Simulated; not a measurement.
# Nudged elastic band run: CH$_{7}$BS

Input file:

```yaml
crystal:
  periodic: [false, false, false]
  atoms:
    - { symbol: B, position_ang: [0.15568, -0.39199, -0.083725] }
    - { symbol: H, position_ang: [0.224746, -0.849194, 1.02792] }
    - { symbol: C, position_ang: [1.452171, -0.18199, -0.950709] }
    - { symbol: H, position_ang: [1.618433, -1.141133, -1.466676] }
    - { symbol: H, position_ang: [1.347063, 0.577151, -1.728362] }
    - { symbol: H, position_ang: [2.352363, 0.016021, -0.364649] }
    - { symbol: H, position_ang: [-0.937087, -0.218807, -0.554994] }
    - { symbol: S, position_ang: [-0.064233, 2.608675, 1.309051] }
    - { symbol: H, position_ang: [1.016234, 2.518396, 2.096012] }
    - { symbol: H, position_ang: [-0.900571, 2.127971, 2.23843] }
basis:
  gaussian: { orbitals: cc-pVDZ }
hamiltonian:
  xc: hf
neb:
  order_check: false
  images: 7
  f_tol: 0.03
  max_iterations: 60
  final_atoms:
    - { symbol: B, position_ang: [0.21252406, 0.937895, -0.70186376] }
    - { symbol: H, position_ang: [-0.802956, -0.87870184, 3.40575526] }
    - { symbol: C, position_ang: [1.52858663, 0.12588307, -0.99083771] }
    - { symbol: H, position_ang: [1.36932104, -0.92297182, -0.71485399] }
    - { symbol: H, position_ang: [1.72912296, 0.12694208, -2.06801439] }
    - { symbol: H, position_ang: [2.41753927, 0.48798354, -0.47161742] }
    - { symbol: H, position_ang: [-0.82114663, 0.64810815, -1.23502687] }
    - { symbol: S, position_ang: [0.07354128, 2.34631456, 0.42250163] }
    - { symbol: H, position_ang: [1.34155245, 2.4284482, 0.85098743] }
    - { symbol: H, position_ang: [-0.78328606, -0.23480094, 3.02526782] }
  initial_path:
    images:
      - { positions_ang: [[0.15568, -0.39199, -0.083725], [0.224746, -0.849194, 1.02792], [1.452171, -0.18199, -0.950709], [1.618433, -1.141133, -1.466676], [1.347063, 0.577151, -1.728362], [2.352363, 0.016021, -0.364649], [-0.937087, -0.218807, -0.554994], [-0.064233, 2.608675, 1.309051], [1.016234, 2.518396, 2.096012], [-0.900571, 2.127971, 2.23843]] }
      - { positions_ang: [[0.11193582, -0.28718649, -0.0646276], [0.16363928, -0.63583802, 1.15406322], [1.4304888, -0.14025083, -0.9149593], [1.62730127, -1.12351674, -1.34841223], [1.32258798, 0.5609769, -1.74061432], [2.3031111, 0.132929, -0.32553683], [-0.96503012, -0.14500036, -0.56672649], [-0.00820804, 2.47831887, 1.16032537], [0.94046369, 2.41017355, 2.07203496], [-0.66149077, 1.81449411, 2.09675123]] }
      - { positions_ang: [[0.06819164, -0.18238298, -0.04553021], [0.10253257, -0.42248204, 1.28020643], [1.40880659, -0.09851167, -0.8792096], [1.63616954, -1.10590047, -1.23014846], [1.29811296, 0.54480281, -1.75286664], [2.25385919, 0.24983699, -0.28642466], [-0.99297325, -0.07119371, -0.57845899], [0.04781691, 2.34796275, 1.01159975], [0.86469338, 2.30195111, 2.04805793], [-0.42241053, 1.50101722, 1.95507245]] }
      - { positions_ang: [[0.02444746, -0.07757947, -0.02643281], [0.04142585, -0.20912606, 1.40634965], [1.38712439, -0.0567725, -0.8434599], [1.64503781, -1.08828421, -1.11188469], [1.27363794, 0.52862871, -1.76511896], [2.20460729, 0.36674499, -0.24731248], [-1.02091637, 0.00261293, -0.59019148], [0.10384187, 2.21760662, 0.86287412], [0.78892306, 2.19372866, 2.02408089], [-0.1833303, 1.18754033, 1.81339368]] }
      - { positions_ang: [[-0.01929673, 0.02722404, -0.00733541], [-0.01968086, 0.00422992, 1.53249286], [1.36544219, -0.01503333, -0.80771021], [1.65390608, -1.07066794, -0.99362092], [1.24916292, 0.51245462, -1.77737128], [2.15535538, 0.48365298, -0.20820031], [-1.04885949, 0.07641957, -0.60192398], [0.15986683, 2.08725049, 0.71414849], [0.71315275, 2.08550622, 2.00010385], [0.05574994, 0.87406344, 1.6717149]] }
      - { positions_ang: [[0.03865847, 0.25489178, -0.1809675], [-0.21549965, -0.21650302, 2.00080846], [1.4062283, 0.02019577, -0.85349208], [1.58275982, -1.03374391, -0.92392919], [1.36915293, 0.41607648, -1.85003206], [2.22090136, 0.48473562, -0.27405459], [-0.99193128, 0.21934172, -0.7601997], [0.13828544, 2.15201651, 0.64123677], [0.87025268, 2.17124171, 1.71282475], [-0.15400906, 0.59684735, 2.01010313]] }
      - { positions_ang: [[0.09661367, 0.48255952, -0.35459959], [-0.41131843, -0.43723596, 2.46912406], [1.44701441, 0.05542487, -0.89927396], [1.51161356, -0.99681988, -0.85423745], [1.48914294, 0.31969835, -1.92269284], [2.28644733, 0.48581826, -0.33990887], [-0.93500306, 0.36226386, -0.91847542], [0.11670406, 2.21678253, 0.56832506], [1.0273526, 2.25697721, 1.42554564], [-0.36376806, 0.31963125, 2.34849136]] }
      - { positions_ang: [[0.15456886, 0.71022726, -0.52823168], [-0.60713721, -0.6579689, 2.93743966], [1.48780052, 0.09065397, -0.94505583], [1.4404673, -0.95989585, -0.78454572], [1.60913295, 0.22332022, -1.99535362], [2.3519933, 0.4869009, -0.40576315], [-0.87807484, 0.50518601, -1.07675115], [0.09512267, 2.28154854, 0.49541334], [1.18445252, 2.34271271, 1.13826654], [-0.57352706, 0.04241516, 2.68687959]] }
      - { positions_ang: [[0.21252406, 0.937895, -0.70186376], [-0.802956, -0.87870184, 3.40575526], [1.52858663, 0.12588307, -0.99083771], [1.36932104, -0.92297182, -0.71485399], [1.72912296, 0.12694208, -2.06801439], [2.41753927, 0.48798354, -0.47161742], [-0.82114663, 0.64810815, -1.23502687], [0.07354128, 2.34631456, 0.42250163], [1.34155245, 2.4284482, 0.85098743], [-0.78328606, -0.23480094, 3.02526782]] }
```

Run as:

```bash
$ dft run input.yaml --threads 1 --pin off --max-ram 2048MiB --backend cpu --events-out ev --progress --plain --runs-dir out
```

Output, in part (warnings, iteration lines, the closing report on the highest movable image, with atoms numbered from 0):

```
NEB end point (image 0): max|allowed force component| = 2.755e-2 eV/Å (the criterion of neb.relax_end_points is 1.000e-2)
NEB end point (image 8): max|allowed force component| = 6.556e-3 eV/Å (the criterion of neb.relax_end_points is 1.000e-2)
NEB iter   1: max|band force component| = 4.763e0 eV/Å  barrier→ = 4.1790 eV  barrier← = 4.6526 eV  Δτ_max = 0.2000 Å  (301 SCF iters)
NEB iter   2: max|band force component| = 2.445e0 eV/Å  barrier→ = 2.4813 eV  barrier← = 2.9550 eV  Δτ_max = 0.2000 Å  (215 SCF iters)
NEB iter   3: max|band force component| = 2.407e0 eV/Å  barrier→ = 1.5366 eV  barrier← = 2.0102 eV  Δτ_max = 0.1015 Å  (216 SCF iters)
NEB iter   4: max|band force component| = 1.270e0 eV/Å  barrier→ = 1.2489 eV  barrier← = 1.7225 eV  Δτ_max = 0.1006 Å  (216 SCF iters)
NEB iter   5: max|band force component| = 1.104e0 eV/Å  barrier→ = 1.2046 eV  barrier← = 1.6783 eV  Δτ_max = 0.2000 Å  (219 SCF iters)
NEB iter   6: max|band force component| = 1.549e0 eV/Å  barrier→ = 1.2886 eV  barrier← = 1.7622 eV  Δτ_max = 0.1000 Å  (219 SCF iters)
NEB iter   7: max|band force component| = 9.585e-1 eV/Å  barrier→ = 1.2622 eV  barrier← = 1.7359 eV  Δτ_max = 0.0999 Å  (219 SCF iters)
NEB iter   8: max|band force component| = 6.909e-1 eV/Å  barrier→ = 1.2403 eV  barrier← = 1.7139 eV  Δτ_max = 0.1961 Å  (217 SCF iters)
NEB iter   9: max|band force component| = 1.054e0 eV/Å  barrier→ = 1.1424 eV  barrier← = 1.6161 eV  CI = image 3  Δτ_max = 0.2000 Å  (221 SCF iters)
NEB iter  10: max|band force component| = 2.508e0 eV/Å  barrier→ = 1.5793 eV  barrier← = 2.0529 eV  CI = image 3  Δτ_max = 0.0991 Å  (222 SCF iters)
NEB iter  11: max|band force component| = 1.540e0 eV/Å  barrier→ = 1.4331 eV  barrier← = 1.9067 eV  CI = image 3  Δτ_max = 0.1403 Å  (212 SCF iters)
NEB iter  12: max|band force component| = 5.668e-1 eV/Å  barrier→ = 1.4077 eV  barrier← = 1.8814 eV  CI = image 3  Δτ_max = 0.0740 Å  (220 SCF iters)
NEB iter  13: max|band force component| = 3.168e-1 eV/Å  barrier→ = 1.3839 eV  barrier← = 1.8575 eV  CI = image 3  Δτ_max = 0.0428 Å  (221 SCF iters)
NEB iter  14: max|band force component| = 2.017e-1 eV/Å  barrier→ = 1.3762 eV  barrier← = 1.8498 eV  CI = image 3  Δτ_max = 0.0460 Å  (223 SCF iters)
NEB iter  15: max|band force component| = 1.698e-1 eV/Å  barrier→ = 1.3723 eV  barrier← = 1.8459 eV  CI = image 3  Δτ_max = 0.0416 Å  (221 SCF iters)
NEB iter  16: max|band force component| = 5.770e-2 eV/Å  barrier→ = 1.3702 eV  barrier← = 1.8439 eV  CI = image 3  Δτ_max = 0.0223 Å  (215 SCF iters)
NEB iter  17: max|band force component| = 3.543e-2 eV/Å  barrier→ = 1.3699 eV  barrier← = 1.8436 eV  CI = image 3  Δτ_max = 0.0147 Å  (211 SCF iters)
NEB iter  18: max|band force component| = 1.708e-2 eV/Å  barrier→ = 1.3699 eV  barrier← = 1.8435 eV  CI = image 3  Δτ_max = 0.0000 Å  (420 SCF iters)
Total energy: -12628.62147971 eV, -464.0932793924 hartree
Atom 0 at     0.000602     0.245858     0.114995 Å, force    -0.003239     0.002090    -0.015381 eV/Å
Atom 1 at    -0.016780    -0.439976     1.229562 Å, force     0.000437    -0.005615     0.012006 eV/Å
Atom 2 at     1.376072     0.056261    -0.657030 Å, force     0.004176    -0.000396    -0.005589 eV/Å
Atom 3 at     1.455077    -0.967291    -1.037604 Å, force    -0.002531     0.000033     0.002380 eV/Å
Atom 4 at     1.427545     0.730160    -1.516983 Å, force    -0.000224     0.000295     0.000048 eV/Å
Atom 5 at     2.255248     0.241649    -0.033442 Å, force    -0.002383     0.000251     0.003893 eV/Å
Atom 6 at    -1.080447     0.092087    -0.374423 Å, force     0.003874     0.001342     0.005174 eV/Å
Atom 7 at    -0.176487     2.153393     1.017534 Å, force     0.002099     0.003147     0.003974 eV/Å
Atom 8 at     1.118487     2.358624     1.297221 Å, force    -0.002777     0.000767    -0.000283 eV/Å
Atom 9 at    -0.094518     0.594336     1.482469 Å, force     0.000567    -0.001914    -0.006222 eV/Å
Dipole moment:     0.241971    -0.097695     0.190290 e Å
```

It converged. Neighbouring images differ by up to 1.2 eV, so the band resolves the path poorly. A vibrational analysis at the climbing image gives one clearly imaginary mode, 1364i cm⁻¹: a first-order saddle point. The orbitals stay closed-shell, which can raise the energy where a bond breaks towards radicals; this wasn't checked here.

Final band (atoms are numbered from 1 in the order of the input):

```
image  path coordinate (Å)  energy (eV)  B1–H2 (Å)  S8–H10 (Å)  B1–S8 (Å)
    0                 0.00         0.00       1.20        1.34       3.32
    1                 1.00         0.01       1.20        1.34       3.20
    2                 2.00         0.20       1.21        1.34       2.87
    3                 3.00         1.37       1.31        1.63       2.12
    4                 3.87         0.14       2.02        2.39       1.86
    5                 4.73        -0.36       2.73        2.99       1.82
    6                 5.59        -0.46       3.45        3.52       1.81
    7                 6.45        -0.47       4.16        3.80       1.81
    8                 7.32        -0.47       4.60        3.76       1.81
```

Run time: 2.1 min on 1 thread of Arm Neoverse V2, with other jobs on the host, peak memory 0.14 GiB.
